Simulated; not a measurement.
Chalcopyrite AgGaSe2, treated with PBE-D4 (PAW).

Numerical settings: plane-wave cutoff 520 eV, 8×8×8 k mesh, Fermi–Dirac smearing 0.01 eV, no spin polarisation, scalar-relativistic PAW data made under PBE.

Energies at three volumes about the minimum:

```
V (Å³/atom)  E − E_lowest (meV/atom)
-----------  -----------------------
24.052                          1.84
24.543                          0.00
25.033                          1.73
```

**Question.** Fit a parabola by hand: where is the minimum, and what is the bulk modulus?

**Answer.** Slopes: (0.00 − 1.84)/(24.543 − 24.052) = -3.747 and (1.73 − 0.00)/(25.033 − 24.543) = 3.531 meV/Å³. Curvature E″ = 2 × (3.531 − (-3.747))/(25.033 − 24.052) = 14.838 meV/Å⁶. From the middle of the first interval, the slope vanishes at V0 = 24.2975 − (-3.747)/14.838 = 24.550 Å³/atom. B = V0 E″ = 24.550 × 14.838 meV/Å³ × 0.1602 GPa per meV/Å³ = 58.4 GPa. The full Birch–Murnaghan fit to all volumes gives V0 = 24.541 Å³/atom and B0 = 58.1 GPa.

Shape and atoms are relaxed at each volume.

Note: the bulk modulus comes from volumes at which shape and atoms were relaxed.
